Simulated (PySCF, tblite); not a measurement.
A complex of acetylene and dimethyl ether

A gas-phase complex of acetylene and dimethyl ether; neutral, singlet. The structure comes from a short search (6 tight-binding starts) and was relaxed by PBE0-D3(BJ)/def2-SVPD; another way of binding may lie lower. No frequency run checks that it is a minimum.

| part | name | SMILES | atoms | charge | multiplicity |
| --- | --- | --- | --- | --- | --- |
| 1 | acetylene | C#C | 1–4 | 0 | 1 |
| 2 | dimethyl ether | COC | 5–13 | 0 | 1 |

```tsv
atom	part	x (Å)	y (Å)	z (Å)
C1	1	0.636	0.420	0.208
C2	1	-0.366	-0.196	-0.072
H3	1	1.531	0.961	0.453
H4	1	-1.266	-0.743	-0.321
C5	2	-3.829	-1.044	-1.755
O6	2	-3.043	-1.701	-0.802
C7	2	-3.785	-2.227	0.261
H8	2	-4.371	-0.189	-1.310
H9	2	-4.567	-1.730	-2.208
H10	2	-3.160	-0.671	-2.541
H11	2	-3.085	-2.712	0.951
H12	2	-4.517	-2.975	-0.093
H13	2	-4.331	-1.432	0.804
```

Contacts between parts, classed by geometry: H4···O6 2.076 Å (C–H hydrogen bond, 177°).

Interaction energies are complex less parts, with the parts frozen as they stand in it; counterpoise-corrected, in kcal/mol (PySCF).

Problem. Give the interaction energy at each level run.

Solution. 
```tsv
level	interaction	superposition error removed
wB97M-D3(BJ)/def2-SVPD	-3.46	-1.32
PBE0-D3(BJ)/def2-SVPD	-3.67	-1.11
```

Problem. What holds them together? Decompose the wB97M-D3(BJ)/def2-SVPD energy: frozen parts, their antisymmetrised product, then relaxation.

Solution. electrostatic -5.3, Pauli repulsion +5.2, orbital relaxation -3.6, dispersion correction -1.1 kcal/mol, which sum to the value before the counterpoise correction; the Pauli term holds the exchange-correlation of the frozen density too. Of the attraction, 53 % is electrostatic, 36 % is orbital relaxation, 11 % is dispersion correction, though superposition error inflates the orbital part.

The orbital term holds the superposition error of 1.3 kcal/mol.

The parts were also relaxed and run alone, at the levels used for the complex: shieldings by PBE0/pcSseg-2; core levels by delta-SCF with SCAN, pcX-2 on the ionised atom and pcseg-1 elsewhere, spin-free X2C.

Values alone: C2–H4 bond (Å): 1.074; shielding of H4 (ppm): 29.92; shielding of O6 (ppm): 331.6; shielding of C2 (ppm): 107.6; O6 1s core level (eV): 538.54.

Problem. What does binding change?

Solution. 
| property | alone | in the complex | change |
| --- | --- | --- | --- |
| C2–H4 bond (Å) | 1.074 | 1.082 | +0.008 |
| shielding of H4 (ppm) | 29.92 | 28.01 | -1.91 |
| shielding of O6 (ppm) | 331.6 | 327.2 | -4.4 |
| shielding of C2 (ppm) | 107.6 | 102.7 | -4.9 |
| O6 1s core level (eV) | 538.54 | 538.82 | +0.28 |

Cost: 5 timed runs behind this (inputs of 13 atoms) took 17 to 76 s of wall time each (median 31 s), on one thread of Intel Xeon Platinum 8375C. For example: PBE0/pcSseg-2 NMR shielding in PySCF, 76 s. The hosts were shared with other jobs, which can slow a run.
